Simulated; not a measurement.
`CN=C(O)C=N` and `C/N=C(\C)O` differ in one atom or group.

PBE0-D4/def2-TZVP geometries, multiplicity 1. Each molecule was computed in one conformer, which needn't be the lowest.

```json
{"property": "LUMO energy (PBE/def2-TZVPP) / eV", "`CN=C(O)C=N`": "-2.76"}
{"property": "HOMO–LUMO gap (PBE0/def2-TZVPP) / eV", "`CN=C(O)C=N`": "5.61"}
{"property": "HOMO–LUMO gap (B3LYP/def2-TZVPP) / eV", "`CN=C(O)C=N`": "5.15"}
{"property": "HOMO–LUMO gap (ωB97M-V/def2-TZVPP) / eV", "`CN=C(O)C=N`": "10.18"}
{"property": "size of the dipole moment (ωB97M-V/def2-TZVPP) / D", "`CN=C(O)C=N`": "1.65"}
{"property": "size of the dipole moment (PBE/def2-TZVPP) / D", "`CN=C(O)C=N`": "1.69"}
```

(1) What does the change do to each property? (Best estimate.)

## Answers

(1) The calculation gave: 
```
                                          property  `C/N=C(\C)O`  shift
                 LUMO energy (PBE/def2-TZVPP) / eV         -0.37   2.39
              HOMO–LUMO gap (PBE0/def2-TZVPP) / eV          8.02   2.41
             HOMO–LUMO gap (B3LYP/def2-TZVPP) / eV          7.52   2.37
           HOMO–LUMO gap (ωB97M-V/def2-TZVPP) / eV         12.15   1.97
size of the dipole moment (ωB97M-V/def2-TZVPP) / D          1.37  -0.28
    size of the dipole moment (PBE/def2-TZVPP) / D          1.24  -0.45
```

With PBE0 the HOMO rises by 0.08 eV and the LUMO rises by 2.49 eV, so the gap widens by about 2.41 eV. PBE moves the HOMO by 0.01 eV and ωB97M-V by 0.16 eV. Dipoles are sizes alone; their direction can turn.

B3LYP here is the variant with VWN-RPA as its local correlation; programs differ in this.

Positive LUMOs are unbound, so they and the gaps depend on the basis.

Wall times of runs on species here (12 atoms): PBE0-D4/def2-TZVPP single point (2 runs), 1.6 to 3 s each; B97M-V/def2-TZVPP single point, 4.2 s; wB97M-V/def2-TZVPP single point (2 runs), 6 to 12 s each; PBE0-D4/def2-TZVP relaxation (2 runs), 16 to 24 s each; PBE0-D4/def2-TZVP vibrational analysis, 1.7 min. They ran on 4 threads of Arm Neoverse V1 or Intel Xeon Platinum 8488C. The hosts were shared with other jobs. The program was a development build.
